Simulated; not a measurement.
Debugging a ladder of methods at one geometry of C2H3Cl, SMILES C=CCl (unnamed code's Python interface).

Contents of `c2h3cl.xyz`:
```text
6

C    -0.43190    0.15750   -0.52310
C     0.38290   -0.01850    0.45270
Cl    0.86080   -1.58340    0.89790
H    -0.83730   -0.60470   -1.10700
H    -0.77600    1.20480   -0.81430
H     2.45015    2.29974    3.07483
```

Run as a notebook:

In [1]:
```python
from pathlib import Path

import dft as az
import numpy as np
```

In [2]:
```python
system = az.Crystal.molecule_from_extxyz('c2h3cl.xyz')
```

In [3]:
```python
setup = system.calculation().basis(gaussian='def2-SVP')
```

In [4]:
```python
print('functional    E (Ha)        dipole (D)   HOMO (eV)  LUMO (eV)')
for name in ['lda', 'blyp', 'pbe', 'b3lyp', 'cam_b3lyp']:
    data = setup.functional(name).forces().orbitals().run(threads=1, backend='cpu', runs_dir='runs').report
    lines = Path(data['orbitals_path']).read_text().splitlines()
    field_of = lambda key: [line.split('=')[1].strip() for line in lines if line.startswith(key)]
    orbitals = [(27.211386 * float(e), s, float(n)) for e, s, n in zip(field_of('Ene='), field_of('Spin='), field_of('Occup='))]
    homo = max(e for e, _, n in orbitals if n > 0.5)
    lumo = min(e for e, _, n in orbitals if n < 0.5)
    dipole = 4.803205 * np.linalg.norm(data['charge_distribution']['dipole_moment_e_ang'])
    print(f'{name:10s} {data["free_energy_ev"] / 27.211386246:14.6f} {dipole:9.3f} {homo:11.3f} {lumo:10.3f}')
```
```text
functional    E (Ha)        dipole (D)   HOMO (eV)  LUMO (eV)
lda           -535.508451     2.103      -5.730     -5.516
blyp          -537.705919     2.593      -5.609     -5.408
pbe           -537.448774     2.385      -5.725     -5.523
b3lyp         -537.738378     2.528      -6.286     -5.335
cam_b3lyp     -537.653768     2.553      -7.170     -4.549
```

The session ran to its end, but the result can't be trusted. Why?

The fault: one atom is pulled far from the rest. The change:

```diff
--- c2h3cl.xyz
+++ c2h3cl.xyz
@@ -8 +8 @@
-H     2.45015    2.29974    3.07483
+H     0.84340    0.78030    1.04760
```

The cells in order, each with its output:

(earlier cells as before)

```python
print('functional    E (Ha)        dipole (D)   HOMO (eV)  LUMO (eV)')
for name in ['lda', 'blyp', 'pbe', 'b3lyp', 'cam_b3lyp']:
    data = setup.functional(name).forces().orbitals().run(threads=1, backend='cpu', runs_dir='runs').report
    lines = Path(data['orbitals_path']).read_text().splitlines()
    field_of = lambda key: [line.split('=')[1].strip() for line in lines if line.startswith(key)]
    orbitals = [(27.211386 * float(e), s, float(n)) for e, s, n in zip(field_of('Ene='), field_of('Spin='), field_of('Occup='))]
    homo = max(e for e, _, n in orbitals if n > 0.5)
    lumo = min(e for e, _, n in orbitals if n < 0.5)
    dipole = 4.803205 * np.linalg.norm(data['charge_distribution']['dipole_moment_e_ang'])
    print(f'{name:10s} {data["free_energy_ev"] / 27.211386246:14.6f} {dipole:9.3f} {homo:11.3f} {lumo:10.3f}')
```

    functional    E (Ha)        dipole (D)   HOMO (eV)  LUMO (eV)
    lda           -535.744785     1.118      -6.317     -0.958
    blyp          -537.927950     1.030      -5.974     -0.563
    pbe           -537.678757     1.118      -6.206     -0.767
    b3lyp         -537.991479     1.181      -7.155      0.076
    cam_b3lyp     -537.939008     1.252      -8.730      1.526

Total energies depend on the basis set; only differences at equal settings carry meaning. The geometry is a force-field or estimated start, not a minimum of this method, and the basis set is short of its limit. A lower total doesn't mark the better method: functionals have no common bound, and MP2 and coupled cluster aren't variational. b3lyp holds the VWN-RPA fit, as in Gaussian; the form of ORCA and Turbomole is b3lyp5. Levels such as HOMO and LUMO are orbital energies: with these approximate functionals they aren't the ionisation energy and electron affinity, and their gap isn't the fundamental gap. Finished in 3 s on 1 thread of Intel(R) Xeon(R) Platinum 8559C (Emerald Rapids), with other jobs on the host, peak memory 0.19 GiB.
